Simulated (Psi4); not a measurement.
# CHF (SMILES [CH]F) at BHLYP/aug-cc-pVTZ

What is the energy change on altering one bond length of CHF at BHLYP/aug-cc-pVTZ? 

The results are computed with Psi4 1.11.

1 further run of the same task is left out (set aside as unsound or not needed).

## (1) The molecule

The species is CHF (3 atoms), meant as a singlet with charge 0. SMILES: `[CH]F`. The shape is that of a GFN2-xTB optimisation.

Bond lengths: C1–F2 1.316 Å, C1–H3 1.069 Å. Angles: F2–C1–H3 121.3°.

## (2) Energy and gradient at BHLYP/aug-cc-pVTZ

job.in

```
memory 1.6 GB

molecule m {
  0 1
  C     -0.128130    -0.359190    -0.106370
  F      0.969610    -0.011280     0.530170
  H     -0.841470     0.370470    -0.423800
  units angstrom
  symmetry c1
  no_reorient
  no_com
}

set basis aug-cc-pVTZ
set puream true
set e_convergence 1e-09
set d_convergence 1e-08
set scf_type pk
set dft_radial_points 99
set dft_spherical_points 590

E, wfn = gradient("bhhlyp", return_wfn=True)
oeprop(wfn, "QUADRUPOLE", "DIPOLE", "WIBERG_LOWDIN_INDICES", title="BHHLYP")
```

On the command line:

```bash
$ psi4 -n 1 job.in job.out
```

job.out:

```text
[...]
  Running in c1 symmetry.
[...]
  Nuclear repulsion =   26.976024313537518
[...]
  Multiplicity = 1
[...]
  Nalpha       = 8
  Nbeta        = 8
[...]
    Number of basis functions: 115
[...]
   @RKS iter   1:  -138.36416806340361   -5.02955e-01   1.90708e-03 DIIS/ADIIS
[...]
   @RKS iter  10:  -138.38515351599065   -9.66338e-13   2.20728e-09 DIIS
[...]
    Orbital Energies [Eh]
    ---------------------
    Doubly Occupied:
       1A    -25.384012     2A    -10.716875     3A     -1.445548
       4A     -0.793620     5A     -0.647144     6A     -0.599102
       7A     -0.585806     8A     -0.300904
[...]
  @RKS Final Energy:  -138.38515351599065
   => Energetics <=
    Nuclear Repulsion Energy =             26.9760243135375184
    One-Electron Energy =                -243.7701098704370395
    Two-Electron Energy =                  86.7525014073545719
    DFT Exchange-Correlation Energy =      -8.3435693664457133
    Empirical Dispersion Energy =           0.0000000000000000
    VV10 Nonlocal Energy =                  0.0000000000000000
    Total Energy =                       -138.3851535159906518
[...]
  -Total Gradient:
     Atom            X                  Y                   Z
    ------   -----------------  -----------------  -----------------
       1       -0.029091582319     0.069513310435    -0.008943418918
       2        0.038435764200    -0.023759520650     0.018669488363
       3       -0.009341398130    -0.045753211190    -0.009724485817
[...]
 Multipole Moments:
 ------------------------------------------------------------------------------------
     Multipole            Electronic (a.u.)      Nuclear  (a.u.)        Total (a.u.)
 ------------------------------------------------------------------------------------
 L = 1.  Multiply by 2.5417464519 to convert [e a0] to [Debye]
 Dipole X            :        -13.7239515           13.4477446           -0.2762069
 Dipole Y            :          4.2240131           -3.5643825            0.6596306
 Dipole Z            :         -7.0949061            7.0099580           -0.0849482
 Magnitude           :                                                    0.7201520
 L = 2.  Multiply by 1.3450342976 to convert [e a0^2] to [Debye ang]
 Quadrupole XX       :        -41.4009357           33.0961557           -8.3047800
 Quadrupole XY       :         -0.0625345           -0.4786516           -0.5411862
[...]
```

Wall time 13 s (1 thread of AMD EPYC 9R45 (Zen 5), shared host); peak memory 0.67 GiB.

## (3) The distorted shape at the same level

job.inp

```
memory 1.6 GB

molecule geom {
  C     -0.021096    -0.468672    -0.058741
  F      1.076644    -0.120762     0.577799
  H     -0.841470     0.370470    -0.423800
  symmetry c1
  no_reorient
  no_com
}

set {
  basis                aug-cc-pVTZ
  reference            rks
  puream               true
  e_convergence        1e-09
  d_convergence        1e-08
  scf_type             pk
  dft_radial_points    99
  dft_spherical_points 590
}

result, w = gradient("bhhlyp", return_wfn=True)
```

On the command line:

```bash
$ psi4 job.inp job.out -n 1
```

job.out:

```text
[...]
  Running in c1 symmetry.
[...]
  Nuclear repulsion =   26.447506324792876
[...]
  Multiplicity = 1
[...]
  Nalpha       = 8
  Nbeta        = 8
[...]
    Number of basis functions: 115
[...]
   @RKS iter   1:  -138.36022303155318   -5.33530e-01   1.87298e-03 DIIS/ADIIS
[...]
   @RKS iter  10:  -138.37908250406895   -2.75691e-12   2.46983e-09 DIIS
[...]
    Orbital Energies [Eh]
    ---------------------
    Doubly Occupied:
       1A    -25.389013     2A    -10.736245     3A     -1.450666
       4A     -0.782611     5A     -0.631267     6A     -0.603541
       7A     -0.574350     8A     -0.302983
[...]
  @RKS Final Energy:  -138.37908250406895
   => Energetics <=
    Nuclear Repulsion Energy =             26.4475063247928759
    One-Electron Energy =                -242.7260584953027660
    Two-Electron Energy =                  86.2142150983242601
    DFT Exchange-Correlation Energy =      -8.3147454318832903
    Empirical Dispersion Energy =           0.0000000000000000
    VV10 Nonlocal Energy =                  0.0000000000000000
    Total Energy =                       -138.3790825040689469
[...]
 Multipole Moments:
 ------------------------------------------------------------------------------------
     Multipole            Electronic (a.u.)      Nuclear  (a.u.)        Total (a.u.)
 ------------------------------------------------------------------------------------
 L = 1.  Multiply by 2.5417464519 to convert [e a0] to [Debye]
 Dipole X            :        -16.7050341           16.4817188           -0.2233153
 Dipole Y            :          7.2367205           -6.6677475            0.5689731
 Dipole Z            :         -8.4251361            8.3600444           -0.0650916
 Magnitude           :                                                    0.6146845
[...]
  -Total Gradient:
     Atom            X                  Y                   Z
    ------   -----------------  -----------------  -----------------
       1        0.013479175290     0.016314697268     0.009028378439
       2        0.041228997044    -0.023430876072     0.020233142318
       3       -0.054706121653     0.007118280907    -0.029260185457
[...]
```

It took 13 s on 1 thread of AMD EPYC 9R45 (Zen 5), shared host; peak memory 0.68 GiB.

## (4) What came out

Level: BHLYP/aug-cc-pVTZ.

| quantity | value |
| --- | --- |
| first shape: total energy | -138.38515 Eh |
| first shape: dipole moment | 1.83 D |
| first shape: HOMO energy | -8.19 eV |
| first shape: LUMO energy | -1.61 eV |
| first shape: HOMO–LUMO gap | 6.58 eV |
| first shape: largest force on an atom | 3.902 eV/Å |
| distorted shape: total energy | -138.37908 Eh |
| distorted shape: dipole moment | 1.56 D |
| distorted shape: HOMO energy | -8.24 eV |
| distorted shape: LUMO energy | -1.63 eV |
| distorted shape: HOMO–LUMO gap | 6.61 eV |
| distorted shape: largest force on an atom | 3.211 eV/Å |
| energy change with the C1–H3 bond stretched from 1.069 to 1.229 Å | 0.165 eV |

In words: With the C1–H3 bond stretched from 1.069 to 1.229 Å the energy rises by 0.17 eV (3.8 kcal/mol). The first shape isn't relaxed at this level, so the change isn't measured from a minimum. The largest force (first shape) is 3.90 eV/Å: the shape isn't a stationary point for this species at this level.
